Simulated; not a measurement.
Breaking the Al1–Cl2 bond in AlCl (multiplicity 1 held). Energies count from the point at 2.160 Å.


R- and RO- levels are restricted; in cc, def2 and unpolarised 6-31G sets they are followed outwards from rest. Full CI gives the lowest state of the spin. Levels need not reach the same state.

Cores are frozen in the correlated methods.

Programs: an electronic-structure code. Each number belongs to the level named beside it.

What energy at R = 8.641 Å does R-HF/6-31G give?

4.89 eV

Doubts at one or more of the structures used: a restricted determinant that unrestricted orbitals would lower (R-HF/6-31G).
